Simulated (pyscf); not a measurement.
## Multi-bond step: `[F][CH]([F])[O][SiH3]` + `[FH]` → `[O]=[C]([F])[F]` + `[F][SiH3]` + `[H][H]`

Gas phase, singlet surface, charge 0. Bonds broken: C2–H6, O4–Si5, F10–H11. Bonds formed: Si5–F10, H6–H11. Structures and frequencies: ωB97X-D3(BJ)/def2-SVP in PySCF.

Transition state (Å):

```xyz
11

F      2.0540    -0.0685     0.1225
C      0.8626    -0.2510     0.6907
F      1.0492    -0.4386     2.0080
O     -0.0852     0.4531     0.3080
Si    -2.1108     0.0417     0.5925
H      0.7518    -1.5760     0.3356
H     -3.4554    -0.6233     0.6483
H     -1.8955     0.5295     1.9743
H     -2.2381     1.0013    -0.5253
F     -1.4028    -1.5704     0.2626
H     -0.1855    -1.6338     0.2848
```

One imaginary mode, 1117i cm⁻¹; descent along it reached the two sides named.

```json
[
 {"bond": "C2–H6", "change": "breaks", "reactant side (Å)": "1.106", "saddle": "1.376", "product side": "3.0"},
 {"bond": "O4–Si5", "change": "breaks", "reactant side (Å)": "1.692", "saddle": "2.086", "product side": "3.0"},
 {"bond": "F10–H11", "change": "breaks", "reactant side (Å)": "0.968", "saddle": "1.219", "product side": "2.401"},
 {"bond": "Si5–F10", "change": "forms", "reactant side (Å)": "3.0", "saddle": "1.791", "product side": "1.638"},
 {"bond": "H6–H11", "change": "forms", "reactant side (Å)": "2.144", "saddle": "0.940", "product side": "0.760"}
]
```

Electronic energies relative to the separated reactants (kJ/mol):

```tsv
level	barrier	reaction energy
ωB97X-D3(BJ)/def2-TZVP	247.9	+42.9
PBE/def2-TZVP	199.0	+21.2
r²SCAN/def2-TZVP	210.6	+29.8
B3LYP-D3(BJ)/def2-TZVP	234.4	+30.3
PBE0-D3(BJ)/def2-TZVP	229.2	+47.0
M06-2X/def2-TZVP	253.1	+48.9
ωB97M-D3(BJ)/def2-TZVP	241.0	+36.8
HF/def2-TZVP	345.3	+33.5
```

With ωB97M-D3(BJ)/def2-TZVP energies and thermal terms (ideal gas, 1 atm, RRHO with modes under 100 cm⁻¹ raised to 100, one conformer, R ln 2 for chiral ones without a mode under 150 cm⁻¹), in kJ/mol:

```
T (K)    ΔH‡    ΔG‡     ΔH      ΔG
-----  -----  -----  -----  ------
298    228.4  273.9  +11.7   -26.2
600    227.6  320.6  +11.8   -64.7
900    229.2  366.9  +10.1  -102.7
1200   231.7  412.4   +7.4  -139.9
```

The same reactants have a lower exit, to HO–CH(F)–F + F–SiH₃ (barrier +88.6 kJ/mol at ωB97M-D3(BJ), against +241.0 kJ/mol here). This is the saddle that the search found; another between the same sides may lie lower.
